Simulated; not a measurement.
Job for the program: R-PBE/def2-TZVPPD on NH3 (SMILES N) with ghost functions, monomers drawn apart or pushed together. Files ending in .json are basis or fitting sets from the Basis Set Exchange.

Input:
```yaml
crystal:
  periodic: [false, false, false]
  atoms:
    - {symbol: N, position_ang: [-0.08577384, -0.02006318, -0.20176245]}
    - {symbol: H, position_ang: [-0.22693155, 0.47508304, -1.07475436]}
    - {symbol: H, position_ang: [0.39150816, 0.61087367, 0.43176424]}
    - {symbol: H, position_ang: [0.54494491, -0.79115092, -0.38903838]}
basis:
  gaussian:
    orbitals: def2-TZVPPD.json
    ghost_atoms:
      - {symbol: C, position_ang: [-0.59803667, -0.60315173, 3.06512678]}
      - {symbol: C, position_ang: [0.46927838, 0.48792204, 3.05664672]}
      - {symbol: H, position_ang: [-0.93570524, -0.82509903, 2.05196571]}
      - {symbol: H, position_ang: [-1.46855162, -0.29677323, 3.64878031]}
      - {symbol: H, position_ang: [-0.21529530, -1.52624645, 3.50573577]}
      - {symbol: H, position_ang: [1.34808108, 0.17968690, 2.48492508]}
      - {symbol: H, position_ang: [0.80769340, 0.72937714, 4.06639110]}
      - {symbol: H, position_ang: [0.08818701, 1.40949740, 2.61068353]}
hamiltonian:
  xc: {name: PBE}
scf: {lower_state_search: off}
```

The head of its log:

```
WARN dft: RAYON_NUM_THREADS=1 ignored (pool sized by the plan → 1); use --threads N
Functional definition: PBE
these checks for a lower state are left out or cut short: stability, starts, cluster_reference, orbital_swaps, neighbouring_geometries, increment
integrals: 0.12 GiB planned
980 factors; their error is unknown
mean field: 1.22 GiB planned
mean field evaluation 1: about -1529.6088 eV, gradient 6.7e1 eV
mean field evaluation 2: about -1500.9329 eV, gradient 1.2e2 eV
```

Question: Give the final energy of this run.

Answer: -56.5128 hartree.
